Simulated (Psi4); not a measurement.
# Si2NH7 (SMILES [SiH3]N[SiH3]): HF/3-21G, part 2 of 2

Psi4 1.11.

### 3 The doublet cation

The input, h7nsi2.in:

```
memory 2.2 GB

molecule {
  1 2
  Si
  N 1 r2
  Si 2 r3 1 a3
  H 1 r4 2 a4 3 d4
  H 1 r5 4 a5 2 d5
  H 1 r6 4 a6 5 d6
  H 2 r7 1 a7 4 d7
  H 3 r8 2 a8 7 d8
  H 3 r9 8 a9 2 d9
  H 3 r10 8 a10 9 d10

  r2 = 1.725626
  r3 = 1.725629
  a3 = 128.94281
  r4 = 1.483629
  a4 = 107.37908
  d4 = 10.1699
  r5 = 1.489755
  a5 = 108.97528
  d5 = 122.21035
  r6 = 1.488432
  a6 = 109.82499
  d6 = 117.08941
  r7 = 1.010983
  a7 = 115.47104
  d7 = -173.90176
  r8 = 1.483631
  a8 = 107.37706
  d8 = 173.95868
  r9 = 1.488436
  a9 = 109.82301
  d9 = 120.70542
  r10 = 1.489742
  a10 = 108.97874
  d10 = 117.08866
  symmetry c1
  no_reorient
  no_com
}

set {
  basis         3-21G
  reference     uhf
  puream        true
  e_convergence 1e-09
  d_convergence 1e-08
  scf_type      pk
  maxiter       100
}

result, w = energy('hf', return_wfn=True)
oeprop(w, 'DIPOLE', 'LOWDIN_CHARGES', 'MAYER_INDICES', title='HF')
print_variables()
```

Started as:

```bash
psi4 -i h7nsi2.in -o h7nsi2.out -n 1
```

h7nsi2.out:

```text
Psi4 1.11 release

   => Loading Basis Set <=

    Name: 3-21G
    Role: ORBITAL
    Keyword: BASIS

         ---------------------------------------------------------
                                   SCF
                              UHF Reference
                        1 Threads,   2098 MiB Core
         ---------------------------------------------------------

  ==> Geometry <==

    Molecular point group: c1
    Full point group: C1

    Geometry (in Angstrom), charge = 1, multiplicity = 2:

       Center              X                  Y                   Z               Mass
    ------------   -----------------  -----------------  -----------------  -----------------
         SI          -0.000383085209     0.544766972968    -1.465452147697    27.976926534650
         N           -0.000383085209     0.544766972968     0.260173852303    14.003074004430
         SI          -0.000383085209    -0.797381935708     1.344808238896    27.976926534650
         H           -0.250385347845    -0.848887632064    -1.908600791146     1.007825032230
         H            1.294100658673     1.010107157137    -2.037413955728     1.007825032230
         H           -1.062679129281     1.441709160285    -1.996913948755     1.007825032230
         H            0.064423630189     1.455181547870     0.694951977021     1.007825032230
         H           -0.249005916196    -2.018152984329     0.539162113775     1.007825032230
         H           -1.063527511914    -0.647774780028     2.375722082548     1.007825032230
         H            1.293665001965    -0.948848522558     2.067185320283     1.007825032230

  Running in c1 symmetry.

  Rotational constants: A =      0.83942  B =      0.10069  C =      0.09581 [cm^-1]
  Rotational constants: A =  25165.11347  B =   3018.59877  C =   2872.45008 [MHz]
  Nuclear repulsion =  156.903613821312916

  Charge       = 1
  Multiplicity = 2
  Electrons    = 41
  Nalpha       = 21
  Nbeta        = 20

  ==> Algorithm <==

  SCF Algorithm Type is PK.
  DIIS enabled.
  MOM disabled.
  Fractional occupation disabled.
  Guess Type is SAD.
  Energy threshold   = 1.00e-09
  Density threshold  = 1.00e-08
  Integral threshold = 1.00e-12

  ==> Primary Basis <==

  Basis Set: 3-21G
    Blend: 3-21G
    Number of shells: 33
    Number of basis functions: 49
    Number of Cartesian functions: 49
    Spherical Harmonics?: true
    Max angular momentum: 1

  ==> Integral Setup <==

  Using in-core PK algorithm.
   Calculation information:
      Number of atoms:                  10
      Number of AO shells:              33
      Number of primitives:             60
      Number of atomic orbitals:        49
      Number of basis functions:        49

      Integral cutoff                 1.00e-12
      Number of threads:                 1

  Performing in-core PK
  Using 1501850 doubles for integral storage.
  We computed 137080 shell quartets total.
  Whereas there are 157641 unique shell quartets.

  ==> DiskJK: Disk-Based J/K Matrices <==

    J tasked:                  Yes
    K tasked:                  Yes
    wK tasked:                  No
    Memory [MiB]:             1573
    Schwarz Cutoff:          1E-12

  Minimum eigenvalue in the overlap matrix is 2.3169004343E-02.
  Reciprocal condition number of the overlap matrix is 5.6601290009E-03.
    Using symmetric orthogonalization.

  ==> Pre-Iterations <==

  SCF Guess: Superposition of Atomic Densities via on-the-fly atomic UHF (no occupation information).

   -------------------------
    Irrep   Nso     Nmo
   -------------------------
     A         49      49
   -------------------------
    Total      49      49
   -------------------------

  ==> Iterations <==

                        Total Energy        Delta E     RMS |[F,P]|

   @UHF iter SAD:  -632.19543181717984   -6.32195e+02   0.00000e+00
   @UHF iter   1:  -632.63047106747024   -4.35039e-01   4.93300e-03 DIIS/ADIIS
   @UHF iter   2:  -632.68963199213420   -5.91609e-02   2.70457e-03 DIIS/ADIIS
   @UHF iter   3:  -632.70499127630569   -1.53593e-02   1.12611e-03 DIIS/ADIIS
   @UHF iter   4:  -632.71447002160198   -9.47875e-03   6.31062e-04 DIIS/ADIIS
   @UHF iter   5:  -632.71781673569615   -3.34671e-03   1.86042e-04 DIIS/ADIIS
   @UHF iter   6:  -632.71801401946266   -1.97284e-04   1.18406e-04 DIIS/ADIIS
   @UHF iter   7:  -632.71812428917633   -1.10270e-04   4.25103e-05 DIIS
   @UHF iter   8:  -632.71813935746468   -1.50683e-05   1.08476e-05 DIIS
   @UHF iter   9:  -632.71814014747963   -7.90015e-07   3.96605e-06 DIIS
   @UHF iter  10:  -632.71814025462902   -1.07149e-07   1.51944e-06 DIIS
   @UHF iter  11:  -632.71814026846039   -1.38314e-08   5.10245e-07 DIIS
   @UHF iter  12:  -632.71814026941490   -9.54515e-10   1.96873e-07 DIIS
   @UHF iter  13:  -632.71814026958020   -1.65301e-10   5.26794e-08 DIIS
   @UHF iter  14:  -632.71814026959350   -1.33014e-11   1.76821e-08 DIIS
   @UHF iter  15:  -632.71814026959441   -9.09495e-13   2.75195e-09 DIIS
  Energy and wave function converged.

  ==> Post-Iterations <==

   @Spin Contamination Metric:   1.557420103E-02
   @S^2 Expected:                7.500000000E-01
   @S^2 Observed:                7.655742010E-01
   @S   Expected:                5.000000000E-01
   @S   Observed:                5.000000000E-01

    Orbital Energies [Eh]
    ---------------------

    Alpha Occupied:

       1A    -68.522904     2A    -68.522846     3A    -15.846021
       4A     -6.335026     5A     -6.334882     6A     -4.430855
       7A     -4.430713     8A     -4.430292     9A     -4.430205
      10A     -4.429783    11A     -4.429693    12A     -1.517137
      13A     -1.019886    14A     -1.013048    15A     -0.885456
      16A     -0.862074    17A     -0.804464    18A     -0.687509
      19A     -0.685561    20A     -0.666997    21A     -0.663614

    Alpha Virtual:

      22A     -0.069219    23A     -0.000198    24A      0.006956
      25A      0.018722    26A      0.024123    27A      0.055096
      28A      0.060931    29A      0.105473    30A      0.136712
      31A      0.251818    32A      0.277827    33A      0.285785
      34A      0.298212    35A      0.311030    36A      0.346439
      37A      0.404354    38A      0.436419    39A      1.015544
      40A      1.079180    41A      1.092012    42A      1.137164
      43A      1.146832    44A      1.149735    45A      1.207914
      46A      1.219782    47A      1.325853    48A      1.366762
      49A      2.222196

    Beta Occupied:

       1A    -68.523964     2A    -68.523905     3A    -15.816520
       4A     -6.336632     5A     -6.336489     6A     -4.432917
       7A     -4.432758     8A     -4.431943     9A     -4.431851
      10A     -4.431426    11A     -4.431360    12A     -1.394668
      13A     -1.003204    14A     -0.991457    15A     -0.841666
      16A     -0.779682    17A     -0.690097    18A     -0.682080
      19A     -0.663597    20A     -0.660378

    Beta Virtual:

      21A     -0.240151    22A     -0.059545    23A      0.009538
      24A      0.018468    25A      0.019839    26A      0.053981
      27A      0.063526    28A      0.067849    29A      0.115086
      30A      0.146374    31A      0.252966    32A      0.278553
      33A      0.283969    34A      0.299547    35A      0.308446
      36A      0.346719    37A      0.414344    38A      0.438135
      39A      1.017856    40A      1.095683    41A      1.141106
      42A      1.159452    43A      1.162958    44A      1.219090
      45A      1.221474    46A      1.239289    47A      1.345685
      48A      1.389317    49A      2.271215

    Final Occupation by Irrep:
              A
    DOCC [    20 ]
    SOCC [     1 ]
    NA   [    21 ]
    NB   [    20 ]

  @UHF Final Energy:  -632.71814026959441

   => Energetics <=

    Nuclear Repulsion Energy =            156.9036138213129163
    One-Electron Energy =               -1178.4579496850819851
    Two-Electron Energy =                 388.8361955941746828
    Total Energy =                       -632.7181402695944143

  UHF NO Occupations:
  HONO-2 :   19  A 1.9984441
  HONO-1 :   20  A 1.9969606
  HONO-0 :   21  A 1.0000000
  LUNO+0 :   22  A 0.0030394
  LUNO+1 :   23  A 0.0015559
  LUNO+2 :   24  A 0.0009436
  LUNO+3 :   25  A 0.0008538

Computation Completed

Properties will be evaluated at   0.000000,   0.000000,   0.000000 [a0]

Properties computed using the SCF density matrix

 Multipole Moments:

 ------------------------------------------------------------------------------------
     Multipole            Electronic (a.u.)      Nuclear  (a.u.)        Total (a.u.)
 ------------------------------------------------------------------------------------

 L = 1.  Multiply by 2.5417464519 to convert [e a0] to [Debye]
 Dipole X            :          0.0877359            0.0249130            0.1126489
 Dipole Y            :          1.3769639           -0.5289470            0.8480169
 Dipole Z            :          0.6577117           -0.2526658            0.4050459
 Magnitude           :                                                    0.9465118

 ------------------------------------------------------------------------------------

	total time  =          1 seconds =       0.02 minutes

Properties will be evaluated at   0.000000,   0.000000,   0.000000 [a0]

Properties computed using the HF density matrix

 Multipole Moments:

 ------------------------------------------------------------------------------------
     Multipole            Electronic (a.u.)      Nuclear  (a.u.)        Total (a.u.)
 ------------------------------------------------------------------------------------

 L = 1.  Multiply by 2.5417464519 to convert [e a0] to [Debye]
 Dipole X            :          0.0877359            0.0249130            0.1126489
 Dipole Y            :          1.3769639           -0.5289470            0.8480169
 Dipole Z            :          0.6577117           -0.2526658            0.4050459
 Magnitude           :                                                    0.9465118

 ------------------------------------------------------------------------------------
  Lowdin Charges: (a.u.)
   Center  Symbol    Alpha    Beta     Spin     Total
       1    SI     6.59806  6.71142 -0.11336  0.69053
       2     N     4.17652  3.16706  1.00946 -0.34358
       3    SI     6.59806  6.71141 -0.11336  0.69053
       4     H     0.53687  0.53365  0.00322 -0.07053
       5     H     0.55889  0.48555  0.07334 -0.04444
       6     H     0.55230  0.49923  0.05307 -0.05153
       7     H     0.33125  0.37323 -0.04198  0.29551
       8     H     0.53687  0.53367  0.00320 -0.07054
       9     H     0.55232  0.49918  0.05315 -0.05150
      10     H     0.55887  0.48560  0.07327 -0.04447

  Total alpha = 21.00000, Total beta = 20.00000, Total charge =  1.00000

  Mayer Bond Indices:

  Total Bond Index:
  Irrep: 1 Size: 10 x 10

                 1                   2                   3                   4                   5

    1     0.00000000000000     0.46566588604865    -0.00665960664720     0.95425793639268     0.93171130982896
    2     0.46566588604865     0.00000000000000     0.46566638108728     0.00195514751253     0.02316496489320
    3    -0.00665960664720     0.46566638108728     0.00000000000000    -0.00293998698867     0.00026563716806
    4     0.95425793639268     0.00195514751253    -0.00293998698867     0.00000000000000     0.00712129773529
    5     0.93171130982896     0.02316496489320     0.00026563716806     0.00712129773529     0.00000000000000
    6     0.93948207470257     0.01746929762875     0.00173464901073     0.00744552747359     0.00513400126029
    7    -0.00391385736275     0.76200606023948    -0.00391358315075     0.00422130165400    -0.00057355685714
    8    -0.00293572442220     0.00194820170774     0.95425648849610     0.00129334442304     0.00011670757222
    9     0.00173223631725     0.01749106472036     0.93945936191483     0.00000360468000     0.00084350666996
   10     0.00026890274601     0.02314830144772     0.93173290523148     0.00011862799168     0.00219892150232

                 6                   7                   8                   9                  10

    1     0.93948207470257    -0.00391385736275    -0.00293572442220     0.00173223631725     0.00026890274601
    2     0.01746929762875     0.76200606023948     0.00194820170774     0.01749106472036     0.02314830144772
    3     0.00173464901073    -0.00391358315075     0.95425648849610     0.93945936191483     0.93173290523148
    4     0.00744552747359     0.00422130165400     0.00129334442304     0.00000360468000     0.00011862799168
    5     0.00513400126029    -0.00057355685714     0.00011670757222     0.00084350666996     0.00219892150232
    6     0.00000000000000    -0.00049916600667     0.00000464899072     0.00188312064649     0.00084111895512
    7    -0.00049916600667     0.00000000000000     0.00422298577784    -0.00049905501220    -0.00057351608647
    8     0.00000464899072     0.00422298577784     0.00000000000000     0.00744149409165     0.00712562224492
    9     0.00188312064649    -0.00049905501220     0.00744149409165     0.00000000000000     0.00513326946013
   10     0.00084111895512    -0.00057351608647     0.00712562224492     0.00513326946013     0.00000000000000

  Alpha Contribution:
  Irrep: 1 Size: 10 x 10

                 1                   2                   3                   4                   5

    1     0.00000000000000     0.19872414448230    -0.00305908510806     0.47754930306325     0.46094796606642
    2     0.19872414448230     0.00000000000000     0.19872378713926     0.00012522957621     0.00428934176824
    3    -0.00305908510806     0.19872378713926     0.00000000000000    -0.00145459415992    -0.00017695661360
    4     0.47754930306325     0.00012522957621    -0.00145459415992     0.00000000000000     0.00417845705031
    5     0.46094796606642     0.00428934176824    -0.00017695661360     0.00417845705031     0.00000000000000
    6     0.46632152288467     0.00282498181185     0.00066515978547     0.00336032534744     0.00545442900502
    7    -0.00068754515047     0.34834903950540    -0.00068747100084     0.00206131085911    -0.00028015113668
    8    -0.00145215038265     0.00012421583478     0.47755009371792     0.00062509676069    -0.00001119734980
    9     0.00066372567667     0.00282951092863     0.46630463210763     0.00003704091366     0.00038657996832
   10    -0.00017518661720     0.00428552148723     0.46096346139986    -0.00001102024835     0.00002132824031

                 6                   7                   8                   9                  10

    1     0.46632152288467    -0.00068754515047    -0.00145215038265     0.00066372567667    -0.00017518661720
    2     0.00282498181185     0.34834903950540     0.00012421583478     0.00282951092863     0.00428552148723
    3     0.00066515978547    -0.00068747100084     0.47755009371792     0.46630463210763     0.46096346139986
    4     0.00336032534744     0.00206131085911     0.00062509676069     0.00003704091366    -0.00001102024835
    5     0.00545442900502    -0.00028015113668    -0.00001119734980     0.00038657996832     0.00002132824031
    6     0.00000000000000    -0.00029373632451     0.00003730489578     0.00003120384626     0.00038721695985
    7    -0.00029373632451     0.00000000000000     0.00206211058280    -0.00029367146901    -0.00028016742909
    8     0.00003730489578     0.00206211058280     0.00000000000000     0.00336196717974     0.00417590472787
    9     0.00003120384626    -0.00029367146901     0.00336196717974     0.00000000000000     0.00545463376305
   10     0.00038721695985    -0.00028016742909     0.00417590472787     0.00545463376305     0.00000000000000

  Beta Contribution:
  Irrep: 1 Size: 10 x 10

                 1                   2                   3                   4                   5

    1     0.00000000000000     0.26694174156635    -0.00360052153913     0.47670863332943     0.47076334376254
    2     0.26694174156635     0.00000000000000     0.26694259394802     0.00182991793631     0.01887562312496
    3    -0.00360052153913     0.26694259394802     0.00000000000000    -0.00148539282876     0.00044259378167
    4     0.47670863332943     0.00182991793631    -0.00148539282876     0.00000000000000     0.00294284068498
    5     0.47076334376254     0.01887562312496     0.00044259378167     0.00294284068498     0.00000000000000
    6     0.47316055181790     0.01464431581690     0.00106948922526     0.00408520212615    -0.00032042774473
    7    -0.00322631221227     0.41365702073408    -0.00322611214991     0.00215999079489    -0.00029340572045
    8    -0.00148357403954     0.00182398587296     0.47670639477817     0.00066824766236     0.00012790492202
    9     0.00106851064059     0.01466155379174     0.47315472980720    -0.00003343623366     0.00045692670164
   10     0.00044408936320     0.01886277996049     0.47076944383162     0.00012964824003     0.00217759326200

                 6                   7                   8                   9                  10

    1     0.47316055181790    -0.00322631221227    -0.00148357403954     0.00106851064059     0.00044408936320
    2     0.01464431581690     0.41365702073408     0.00182398587296     0.01466155379174     0.01886277996049
    3     0.00106948922526    -0.00322611214991     0.47670639477817     0.47315472980720     0.47076944383162
    4     0.00408520212615     0.00215999079489     0.00066824766236    -0.00003343623366     0.00012964824003
    5    -0.00032042774473    -0.00029340572045     0.00012790492202     0.00045692670164     0.00217759326200
    6     0.00000000000000    -0.00020542968216    -0.00003265590506     0.00185191680023     0.00045390199526
    7    -0.00020542968216     0.00000000000000     0.00216087519504    -0.00020538354319    -0.00029334865738
    8    -0.00003265590506     0.00216087519504     0.00000000000000     0.00407952691191     0.00294971751705
    9     0.00185191680023    -0.00020538354319     0.00407952691191     0.00000000000000    -0.00032136430292
   10     0.00045390199526    -0.00029334865738     0.00294971751705    -0.00032136430292     0.00000000000000

  Atomic Valences:

 #  #
 Irrep: 1
      1:    3.279609157603976
      2:    1.778515305285711
      3:    3.279602246121866
      4:    0.973476800874131
      5:    0.969982789773163
      6:    0.973495272661580
      7:    0.760477613195356
      8:    0.973473768882035
      9:    0.973488603488472
     10:    0.969994153492891

  Variable Map:
  ----------------------------------------------------------------------------
  "CURRENT ENERGY"           =>    -632.718140269594
  "CURRENT REFERENCE ENERGY" =>    -632.718140269594
  "DD SOLVATION ENERGY"      =>       0.000000000000
  "HF KINETIC ENERGY"        =>     632.340085109091
  "HF POTENTIAL ENERGY"      =>   -1265.058225378685
  "HF TOTAL ENERGY"          =>    -632.718140269594
  "HF VIRIAL RATIO"          =>       2.000597866827
  "NUCLEAR REPULSION ENERGY" =>     156.903613821313
  "ONE-ELECTRON ENERGY"      =>   -1178.457949685082
  "PCM POLARIZATION ENERGY"  =>       0.000000000000
  "PE ENERGY"                =>       0.000000000000
  "SCF ITERATION ENERGY"     =>    -632.718140269594
  "SCF ITERATIONS"           =>      15.000000000000
  "SCF TOTAL ENERGY"         =>    -632.718140269594
  "TWO-ELECTRON ENERGY"      =>     388.836195594175

  Array Variable Map:
  ----------------------------------------------------------------------------
  "CURRENT DIPOLE"           =>       0.112648940009 ... 0.405045931130 1 by 3
  "HF DIPOLE"                =>       0.112648940009 ... 0.405045931130 1 by 3
  "SCF DIPOLE"               =>       0.112648940009 ... 0.405045931130 1 by 3
  "SCF TOTAL ENERGIES"       =>    -632.195431817180 ... -632.718140269594 1 by 16

    Psi4 run time: 0:00:01.54
```

Run time: 3.9 s. Hardware: 1 thread of Intel Xeon at 2.70GHz, shared host; peak memory 0.19 GiB.

### 4 Outcome

This closing draws on all 2 parts.

Level: HF/3-21G.

```
                                          quantity          value
                      singlet Si2NH7: total energy  -633.02640 Eh
                     singlet Si2NH7: dipole moment         0.86 D
                       singlet Si2NH7: HOMO energy      -10.36 eV
                       singlet Si2NH7: LUMO energy        4.15 eV
                     singlet Si2NH7: HOMO–LUMO gap       14.51 eV
                      doublet cation: total energy  -632.71814 Eh
doublet cation: HOMO energy (highest over α and β)      -17.97 eV
 doublet cation: LUMO energy (lowest over α and β)       -6.53 eV
                              doublet cation: ⟨S²⟩          0.766
vertical ionisation energy (to the doublet cation)       8.388 eV
```

**Reading.** Removing an electron at fixed nuclei costs 8.39 eV (809 kJ/mol). The negative HOMO energy of the first species, 10.36 eV, lies 1.97 eV above that difference.
